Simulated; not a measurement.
C3H4O can be A, `C#COC`, or B, `C#CCO`.

Gas-phase electronic energies from the program, PBE0-D4/def2-TZVP geometries. CCSD(T)/CBS is extrapolated from def2-TZVPP and def2-QZVPP, frozen cores. DFT in def2-TZVPP. One conformer a species, not always the lowest.

(1) Which is lower in electronic energy at CCSD(T)/CBS, and by how much? (Best estimate.)

(2) Give E(B) − E(A) in kJ/mol with BLYP-D4, MP2/def2-TZVPP, PBE-D4, LDA (SPW92), CCSD/def2-TZVPP, B2PLYP, CCSD(T)/def2-SVP. (An estimate is asked.)

Largest T1 diagnostic: 0.012.

Answers

(1) Computed: B, by 64.7 kJ/mol.

(2) The program gave: BLYP-D4 -50.7, MP2/def2-TZVPP -64.7, PBE-D4 -52.5, LDA (SPW92) -49.3, CCSD/def2-TZVPP -62.9, B2PLYP -57.0, CCSD(T)/def2-SVP -52.0. None reverses the order clearly.

At CCSD(T), def2-SVP lies +12.7 kJ/mol from the extrapolated value and def2-TZVPP +2.2 kJ/mol. From BLYP to BHLYP (50 % exact exchange), in def2-TZVPP and without D4, E(B) − E(A) moves by −4.7 kJ/mol.

Wall-clock times of runs on species here (8 atoms): BLYP-D4/def2-TZVPP single point (2 runs), 0.95 to 2.6 s each; CCSD(T)/def2-TZVPP single point (2 runs), 21 s to 1.8 min each. They ran on 2 to 4 threads of Arm Neoverse V1 (where recorded). Some hosts were shared, and the program was a development build.
